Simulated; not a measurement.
Input file:

```yaml
crystal:
  periodic: [false, false, false]
  atoms:
    - {symbol: F, position_ang: [0.000000, -0.279589, 1.346482]}
    - {symbol: Si, position_ang: [0.000000, 0.382864, -0.095161]}
    - {symbol: O, position_ang: [0.000000, -0.340087, -1.431827]}
basis:
  gaussian: {orbitals: def2-SVP}
magnetization: {spin_polarized: false, initial_magnetization: 3}
correlation: {method: sc_nevpt2, electrons: outside_noble_gas, active_space: {window: {electrons: 3, orbitals: 8}, states: [{multiplicity: 4, weights: [1, 0.5, 1]}], root: 2}}
frozen_core: true
output: {forces: true}
```

```sh
$ dft run in.yaml --threads 1 --pin off --events-out ev --progress --plain --max-ram 2393MiB
```

(1) How does this run end?

## Answers

(1) Refused. The input was made wrong on purpose (unknown input key), so the run isn't a sound calculation of what was asked.
```
Error: YAML parse error: error: line 11 column 1: unknown field `frozen_core`, expected one of crystal, accuracy, basis, kpoints, hamiltonian, magnetization, projection, total_charge, correlation, batch, efield, external_charges, scf, relax, neb, saddle, md, ramp, phonons, dielectric, real_time, elastic, magnetic_configurations, gw, evaluate, workflow, output, checkpoint, execution
  --> <input>:11:1
   |
 9 | magnetization: {spin_polarized: false, initial_magnetization: 3}
10 | correlation: {method: sc_nevpt2, electrons: outside_noble_gas, ac…
11 | frozen_core: true
   | ^ unknown field `frozen_core`, expected one of crystal, accuracy, basis, kpoints, hamiltonian, magnetization, projection, total_charge, correlation, batch, efield, external_charges, scf, relax, neb, saddle, md, ramp, phonons, dielectric, real_time, elastic, magnetic_configurations, gw, evaluate, workflow, output, checkpoint, execution
12 | output: {forces: true}
   |
```

Timing: the run behind this (3 atoms in its input) lasted 0.03 s of wall time on one thread of Arm Neoverse V1. The host was shared with other jobs. The program was a development build.
